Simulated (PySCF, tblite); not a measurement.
# C₃H₆F₂: bond homolysis, part 3 of 3

tblite 0.8.0 and PySCF 2.14.0. Atoms count from 0. Earlier steps stand in the parts before.

## 20. Harmonic vibrations (C₃H₅F₂ radical): PBE0-D3(BJ)/def2-SVP

What the job is given:

```
{"job": {"xc": "PBE0", "basis": "def2-SVP", "d3": "d3bj", "grid": 2, "kind": "hessian"}, "charge": 0, "multiplicity": 2}
C      1.237509     0.368940    -0.084638
C      0.035703    -0.221395     0.561091
C     -1.129606    -0.471364    -0.369258
F      0.377046    -1.411083     1.144145
F     -0.380105     0.599848     1.565527
H      1.437437     1.435743     0.019710
H      1.860307    -0.254648    -0.727244
H     -1.468680     0.472801    -0.816048
H     -1.952923    -0.915772     0.208702
H     -0.835972    -1.164904    -1.168516
```

Log:

```text
coarse grid: 8536 points
cycle   1  E = -316.2570909647  dE =  4.305e-01  |g| = 4.977e-01  |ddm| = 2.166e+00
cycle   2  E = -316.1891671501  dE =  6.792e-02  |g| = 6.927e-01  |ddm| = 8.968e-01
cycle   3  E = -316.3467539953  dE = -1.576e-01  |g| = 4.454e-02  |ddm| = 5.200e-01
cycle   4  E = -316.3475561972  dE = -8.022e-04  |g| = 2.051e-02  |ddm| = 5.690e-02
cycle   5  E = -316.3477781042  dE = -2.219e-04  |g| = 3.712e-03  |ddm| = 2.170e-02
cycle   6  E = -316.3477874241  dE = -9.320e-06  |g| = 1.864e-03  |ddm| = 5.761e-03
final grid: 83696 points
cycle   7  E = -316.3913704855  dE = -2.168e-05  |g| = 5.165e-03  |ddm| = 1.267e-02
cycle   8  E = -316.3913629587  dE =  7.527e-06  |g| = 7.041e-03  |ddm| = 9.487e-03
cycle   9  E = -316.3913817671  dE = -1.881e-05  |g| = 4.645e-04  |ddm| = 5.243e-03
cycle  10  E = -316.3913818617  dE = -9.454e-08  |g| = 1.556e-04  |ddm| = 5.006e-04
cycle  11  E = -316.3913818787  dE = -1.709e-08  |g| = 4.804e-05  |ddm| = 2.076e-04
cycle  12  E = -316.3913818808  dE = -2.037e-09  |g| = 2.671e-05  |ddm| = 9.894e-05
cycle  13  E = -316.3913818811  dE = -3.474e-10  |g| = 8.075e-06  |ddm| = 3.269e-05
cycle  14  E = -316.3913818812  dE = -2.296e-11  |g| = 3.207e-06  |ddm| = 1.039e-05
converged SCF energy = -316.3913818812

mode    cm-1
  1     -50.5
  2     248.7
  3     312.5
  4     359.3
  5     425.7
  6     460.0
  7     533.1
  8     572.4
  9     828.8
 10     907.6
 11     967.3
 12     973.9
 13    1191.0
 14    1247.5
 15    1289.6
 16    1389.5
 17    1422.3
 18    1450.8
 19    1458.8
 20    3075.7
 21    3184.3
 22    3191.5
 23    3193.3
 24    3326.4
ZPE 191.763  H(298)-E 210.265  G(298)-E 114.248 kJ/mol  S 322.04 J/(mol K)
```

Wall time 5 min (1 thread of Arm Neoverse N1, shared host); peak memory 1.6 GiB.

Zero-point energy 191.76 kJ/mol (xTB gave 184.10). The log holds an imaginary mode, so this geometry is no minimum and the value is not that of one.

## 21. Geometry optimisation at PBE0-D3(BJ)/def2-SVP

This step treats C₃H₅F₂ radical, labelled `[CH2]C(C)(F)F` (the label fixes atoms and charge, not where charge and spin sit).

What the job is given:

```
{"job": {"xc": "PBE0", "basis": "def2-SVP", "d3": "d3bj", "grid": 1, "kind": "geom"}, "charge": 0, "multiplicity": 2}
C      1.238983     0.368280    -0.082267
C      0.036655    -0.222364     0.562191
C     -1.130060    -0.466795    -0.368708
F      0.376945    -1.412453     1.141030
F     -0.379859     0.598412     1.567958
H      1.354566     1.463173    -0.102273
H      1.919613    -0.282464    -0.642386
H     -1.464483     0.478982    -0.815610
H     -1.955779    -0.906527     0.209646
H     -0.839966    -1.162050    -1.167751
```

Log:

```text
step   0  E = -316.39131735  max force = 0.007332
step   1  E = -316.38464513  max force = 0.056648
step   2  E = -316.38987373  max force = 0.026655
step   3  E = -316.39108316  max force = 0.012145
step   4  E = -316.39138851  max force = 0.001913
step   5  E = -316.39140064  max force = 0.000450
optimisation converged
```

It took 39 s on 1 thread of Arm Neoverse N1, shared host.

The steps of the relaxation: (the energy doesn't fall at every step)

```tsv
step	energy from step 0 (eV)	largest force component (eV/Å)
0	0.0000	0.3770
1	0.1816	2.9130
2	0.0393	1.3707
3	0.0064	0.6245
4	-0.0019	0.0984
5	-0.0023	0.0231
```

Close pairs (by a distance rule), those that changed most:

```tsv
bond	before (Å)	after (Å)	change (Å)
C0–H5	1.101	1.091	-0.010
C0–H6	1.096	1.091	-0.005
C0–C1	1.487	1.487	+0.000
C1–F4	1.363	1.363	-0.000
C1–C2	1.512	1.513	+0.000
C1–F3	1.366	1.366	-0.000
C2–H9	1.098	1.098	+0.000
C2–H7	1.098	1.098	+0.000
```

The end geometry stands in the next job.

```tsv
at the end point	value
point group (found at 0.08 Å tolerance)	C1
rotational constants (GHz, main isotopes)	5.260, 5.088, 5.000
dipole moment (D)	2.26
⟨S²⟩	0.754
```

## 22. Harmonic vibrations (C3H5F2 radical): PBE0-D3(BJ)/def2-SVP

What the job is given:

```
{"job": {"xc": "PBE0", "basis": "def2-SVP", "d3": "d3bj", "grid": 2, "kind": "hessian"}, "charge": 0, "multiplicity": 2}
C      1.240288     0.362536    -0.073336
C      0.033676    -0.233492     0.558836
C     -1.133503    -0.450932    -0.378314
F      0.364741    -1.437671     1.113262
F     -0.377735     0.568463     1.581574
H      1.399110     1.440705    -0.025417
H      1.900878    -0.270685    -0.666914
H     -1.458982     0.505080    -0.809853
H     -1.964583    -0.893025     0.190476
H     -0.847277    -1.134789    -1.188551
```

Log:

```text
coarse grid: 8536 points
cycle   1  E = -316.2570726168  dE =  4.304e-01  |g| = 4.977e-01  |ddm| = 2.166e+00
cycle   2  E = -316.1894204604  dE =  6.765e-02  |g| = 6.922e-01  |ddm| = 8.962e-01
cycle   3  E = -316.3467522053  dE = -1.573e-01  |g| = 4.429e-02  |ddm| = 5.193e-01
cycle   4  E = -316.3475461221  dE = -7.939e-04  |g| = 2.045e-02  |ddm| = 5.678e-02
cycle   5  E = -316.3477676268  dE = -2.215e-04  |g| = 3.619e-03  |ddm| = 2.171e-02
cycle   6  E = -316.3477769349  dE = -9.308e-06  |g| = 1.728e-03  |ddm| = 5.733e-03
final grid: 83696 points
cycle   7  E = -316.3913895561  dE = -2.188e-05  |g| = 5.070e-03  |ddm| = 1.291e-02
cycle   8  E = -316.3913825483  dE =  7.008e-06  |g| = 6.849e-03  |ddm| = 9.326e-03
cycle   9  E = -316.3914006127  dE = -1.806e-05  |g| = 4.646e-04  |ddm| = 5.123e-03
cycle  10  E = -316.3914007059  dE = -9.322e-08  |g| = 1.550e-04  |ddm| = 4.968e-04
cycle  11  E = -316.3914007228  dE = -1.687e-08  |g| = 4.562e-05  |ddm| = 2.052e-04
cycle  12  E = -316.3914007248  dE = -1.998e-09  |g| = 2.304e-05  |ddm| = 9.795e-05
cycle  13  E = -316.3914007251  dE = -2.999e-10  |g| = 7.116e-06  |ddm| = 3.116e-05
cycle  14  E = -316.3914007251  dE = -1.455e-11  |g| = 3.283e-06  |ddm| = 9.410e-06
converged SCF energy = -316.3914007251

mode    cm-1
  1      65.9
  2     249.3
  3     312.6
  4     359.8
  5     428.2
  6     458.5
  7     532.9
  8     573.6
  9     828.7
 10     909.3
 11     966.5
 12     974.3
 13    1193.3
 14    1246.4
 15    1288.4
 16    1388.5
 17    1422.6
 18    1450.7
 19    1458.7
 20    3075.0
 21    3183.4
 22    3189.8
 23    3193.0
 24    3324.0
ZPE 191.840  H(298)-E 210.249  G(298)-E 114.477 kJ/mol  S 321.22 J/(mol K)
```

It took 4.9 min on 1 thread of Arm Neoverse N1, shared host; peak memory 1.6 GiB.

Zero-point energy 191.84 kJ/mol (xTB gave 184.10).

## 23. Single point (C₃H₅F₂ radical): M06-2X/def2-TZVP

Geometry: PBE0-D3(BJ)/def2-SVP.

The job, as its differences from that of step 22:

```diff
@@ -1,2 +1,2 @@
-{"job": {"xc": "PBE0", "basis": "def2-SVP", "d3": "d3bj", "grid": 2, "kind": "hessian"}, "charge": 0, "multiplicity": 2}
+{"job": {"kind": "sp", "xc": "M06-2X", "basis": "def2-TZVP", "grid": 3}, "charge": 0, "multiplicity": 2}
 C      1.240288     0.362536    -0.073336
```

Log:

```text
coarse grid: 38504 points
cycle   1  E = -316.8698729915  dE =  5.907e-01  |g| = 4.944e-01  |ddm| = 1.589e+00
cycle   2  E = -316.8593235648  dE =  1.055e-02  |g| = 5.905e-01  |ddm| = 5.728e-01
cycle   3  E = -316.9616283203  dE = -1.023e-01  |g| = 3.558e-02  |ddm| = 2.588e-01
cycle   4  E = -316.9622357624  dE = -6.074e-04  |g| = 1.933e-02  |ddm| = 4.164e-02
cycle   5  E = -316.9624298581  dE = -1.941e-04  |g| = 5.065e-03  |ddm| = 1.819e-02
cycle   6  E = -316.9624531175  dE = -2.326e-05  |g| = 1.553e-03  |ddm| = 6.567e-03
cycle   7  E = -316.9624561373  dE = -3.020e-06  |g| = 7.304e-04  |ddm| = 3.131e-03
final grid: 119920 points
cycle   8  E = -316.9630892302  dE = -1.111e-05  |g| = 1.565e-03  |ddm| = 9.419e-03
cycle   9  E = -316.9630895500  dE = -3.198e-07  |g| = 1.496e-03  |ddm| = 1.886e-03
cycle  10  E = -316.9630902398  dE = -6.898e-07  |g| = 1.967e-04  |ddm| = 8.595e-04
cycle  11  E = -316.9630902615  dE = -2.169e-08  |g| = 1.210e-04  |ddm| = 2.619e-04
cycle  12  E = -316.9630902693  dE = -7.828e-09  |g| = 2.056e-05  |ddm| = 1.072e-04
converged SCF energy = -316.9630902693
```

Run time: 43 s. Hardware: 1 thread of Arm Neoverse N1, shared host; peak memory 0.84 GiB.

## 24. Bond homolysis: M06-2X/def2-TZVP

This step combines the energies above: geometries from PBE0-D3(BJ)/def2-SVP, zero-point and thermal terms from PBE0-D3(BJ)/def2-SVP.

What the job is given:

```
{"job": {"kind": "bd", "cap": 8, "geom": {"xc": "PBE0", "basis": "def2-SVP", "d3": "d3bj", "grid": 1}, "hess": 1, "level": {"xc": "M06-2X", "basis": "def2-TZVP", "grid": 3}}, "charge": 0, "multiplicity": 1}
C      1.167238     0.564280    -0.157330
C      0.035006    -0.185203     0.497971
C     -1.199591    -0.382169    -0.344539
F      0.491833    -1.410162     0.890146
F     -0.316928     0.471437     1.641317
H      0.841850     1.574502    -0.440287
H      2.000897     0.643080     0.553826
H      1.510895     0.031673    -1.054215
H     -1.622645     0.588503    -0.636231
H     -1.945023    -0.936752     0.241703
H     -0.956824    -0.956267    -1.248866
```

Output (the driver's rows laid out field by field):

```text
homolysis bond by bond, M06-2X/def2-TZVP // PBE0-D3(BJ)/def2-SVP

row 1
  atoms                   0 1
  elements                C C
  length                  1.5077
  fragments               formula CH3, charge 0, multiplicity 2, smiles [CH3], kept yes, pieces 1, point_group D3h, largest_spin C 1.111; formula C2H3F2, charge 0, multiplicity 2, smiles C[C](F)F, kept yes, pieces 1, point_group Cs, largest_spin C 0.841
  electronic              421.43
  zero_kelvin             392.34
  enthalpy                399.66
  free_energy             345.42

row 2
  atoms                   1 3
  elements                C F
  length                  1.3649
  fragments               formula C3H6F, charge 0, multiplicity 2, smiles C[C](C)F, kept yes, pieces 1, point_group Cs, largest_spin C 0.879; formula F, charge 0, multiplicity 2, smiles [F], kept yes, pieces 1
  electronic              522.5
  zero_kelvin             506.01
  enthalpy                511.71
  free_energy             462.62

row 3
  atoms                   0 5
  elements                C H
  length                  1.0984
  fragments               formula C3H5F2, charge 0, multiplicity 2, smiles [CH2]C(C)(F)F, kept yes, pieces 1, point_group C1, largest_spin C 1.05; formula H, charge 0, multiplicity 2, smiles [H], kept yes, pieces 1
  electronic              466.65
  zero_kelvin             426.91
  enthalpy                434.37
  free_energy             394.22
```

Wall time 23 min (1 thread of Arm Neoverse N1, shared host).

Some single points behind these values are not shown above.

Dissociation energies (kJ/mol, gas phase, 298 K for the thermal columns):

```tsv
bond	fragments	electronic	enthalpy	free energy
C0–C1	[CH3] + C[C](F)F	421.4	399.7	345.4
C1–F3	C[C](C)F + [F]	522.5	511.7	462.6
C0–H5	[CH2]C(C)(F)F + [H]	466.6	434.4	394.2
```

## 25. Results

What follows sums up all 3 parts.

```
                                    quantity                  value
   strongest single infrared mode (GFN2-xTB)  1158 cm⁻¹, 175 km/mol
                zero-point energy (GFN2-xTB)          53.6 kcal/mol
                                 point group                    C2v
        rotational constants (main isotopes)   5.20, 4.86, 4.85 GHz
bond enthalpy (ΔH), C0–C1 (M06-2X/def2-TZVP)           399.7 kJ/mol
bond enthalpy (ΔH), C1–F3 (M06-2X/def2-TZVP)           511.7 kJ/mol
bond enthalpy (ΔH), C0–H5 (M06-2X/def2-TZVP)           434.4 kJ/mol
```

All 27 modes are real, so the xTB geometry is a minimum. The strongest single mode, at 1158 cm⁻¹, is spread over many atoms; the largest shares are those of C1. Unscaled tight-binding wavenumbers are off by several per cent, some by more. Its intensities can rank the bands wrongly. The optimisation took 7 steps and gained 0.029 eV; among the close pairs (by a distance rule), C0–H5 changed most, from 1.086 to 1.098 Å (PBE0/def2-SVP). At M06-2X/def2-TZVP the bond enthalpy (ΔH) runs from 399.7 kJ/mol (C0–C1) to 511.7 kJ/mol (C1–F3).
